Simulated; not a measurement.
I need a rigid scan of one bond length of C4H6 (charge +1), SMILES [CH+]=[C]CC. Use the Python package of the program (0.2.0). Level of theory (for the species named): PBE, 6-31G* basis, multiplicity 2.

```tsv
atom	x (Å)	y (Å)	z (Å)
C	1.9866	-0.1773	0.4299
C	1.2192	0.6909	-0.1787
C	-0.2564	0.7582	0.0843
C	-0.9728	-0.4986	-0.4036
H	2.6058	-0.8802	0.9223
H	-0.4402	0.8993	1.1716
H	-0.6684	1.6375	-0.4544
H	-2.0649	-0.3925	-0.2334
H	-0.7948	-0.6464	-1.4903
H	-0.6140	-1.3909	0.1524
```

The script, `c4h6.py`:
```python
'''Stretching a bond of C4H6(+), the rest held rigid.'''

import dft as az
import numpy as np

molecule = (
    az.Crystal.molecule()
    .atom('C', [1.9866, -0.1773, 0.4299])
    .atom('C', [1.2192, 0.6909, -0.1787])
    .atom('C', [-0.2564, 0.7582, 0.0843])
    .atom('C', [-0.9728, -0.4986, -0.4036])
    .atom('H', [2.6058, -0.8802, 0.9223])
    .atom('H', [-0.4402, 0.8993, 1.1716])
    .atom('H', [-0.6684, 1.6375, -0.4544])
    .atom('H', [-2.0649, -0.3925, -0.2334])
    .atom('H', [-0.7948, -0.6464, -1.4903])
    .atom('H', [-0.614, -1.3909, 0.1524])
)

symbols = [site.symbol for site in molecule.cartesian_sites]
start = np.array([site.position_ang for site in molecule.cartesian_sites])
axis = (start[8] - start[3]) / np.linalg.norm(start[8] - start[3])
moving = [8]
lengths, energies = [0.978, 1.022, 1.067, 1.111, 1.155, 1.2, 1.244, 1.311], []
for length in lengths:
    xyz = start.copy()
    xyz[moving] += (length - np.linalg.norm(start[8] - start[3])) * axis
    point = az.Crystal.molecule()
    for symbol, place in zip(symbols, xyz):
        point = point.atom(symbol, place.tolist())
    calc = (
        point.calculation()
        .basis(gaussian='6-31G*')
        .functional('pbe')
        .charge(1)
        .spin('collinear', total=1)
    )
    rep = calc.run(threads=1).report
    energies.append(rep['free_energy_ev'])
    print(f'r = {length:6.3f} A  E = {energies[-1]:.5f} eV  <S^2> = {abs(rep["mean_field"]["state"]["spin_squared"]):.3f}')

# quartic fit about the minimum
fit = np.polynomial.Polynomial.fit(lengths, np.array(energies) - min(energies), 4).convert()
roots = [r.real for r in fit.deriv().roots() if abs(r.imag) < 1e-9 and fit.deriv(2)(r.real) > 0]
r_e = min(roots, key=lambda r: abs(r - lengths[int(np.argmin(energies))]))
print(f'minimum of the fit at {r_e:.4f} A, force constant {fit.deriv(2)(r_e):.2f} eV/A^2')
```

```console
$ python c4h6.py
r =  0.978 A  E = -4226.81244 eV  <S^2> = 0.753
r =  1.022 A  E = -4227.00967 eV  <S^2> = 0.753
r =  1.067 A  E = -4227.10896 eV  <S^2> = 0.753
r =  1.111 A  E = -4227.12822 eV  <S^2> = 0.753
r =  1.155 A  E = -4227.08806 eV  <S^2> = 0.753
r =  1.200 A  E = -4226.99994 eV  <S^2> = 0.753
r =  1.244 A  E = -4226.87904 eV  <S^2> = 0.753
r =  1.311 A  E = -4226.64860 eV  <S^2> = 0.753
minimum of the fit at 1.1015 A, force constant 32.55 eV/A^2
```

Caveats:
- Total energies depend on the basis set; only differences at equal settings carry meaning.
- The rest of the molecule is held rigid at a force-field or estimated start geometry, and the basis set is modest; single-reference methods fail as a bond breaks.
- The run takes the species as open-shell (spin multiplicity 2), which needn't be its ground state.
- For an odd-electron ion, approximate functionals spread the charge over both fragments and lower the stretched end too much.
- The whole script took 73 s on 1 thread of Arm Neoverse V2, with other jobs on the host, peak memory 0.24 GiB.
